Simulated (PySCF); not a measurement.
Gas-phase reaction: 4 N + 2 C4H6 (butadiene) → 4 HCN + C4H8 (1-butene)

Method: PySCF energies (xtb for GFN2) plus ideal-gas RRHO corrections (1 bar). 'Table' is the NASA 1993 thermochemical table (part measured, part estimated). † marks an energy on the PBE0/def2-TZVP geometry and frequencies; other levels use their own. CCSD(T) freezes the core. Open shells (unrestricted): N (multiplicity 4); the rest are closed-shell singlets. GFN2 has no spin-polarisation term. CCSD(T) isn't extrapolated to the basis-set limit.

| level | ΔH°(298 K), kJ |
|---|---|
| table | -1571.2 |
| CCSD(T)/def2-SVP† | ___ |
| GFN2-xTB | -2854.5 |
| HF/def2-TZVP† | ___ |
| M06-2X/def2-TZVP† | ___ |
| PBE0/def2-QZVP† | -1527.4 |

Problem. What belongs in the gaps?

Solution. 
- CCSD(T)/def2-SVP†, ΔH°(298 K), kJ: -1416.5
- HF/def2-TZVP†, ΔH°(298 K), kJ: -625.4
- M06-2X/def2-TZVP†, ΔH°(298 K), kJ: -1575.2
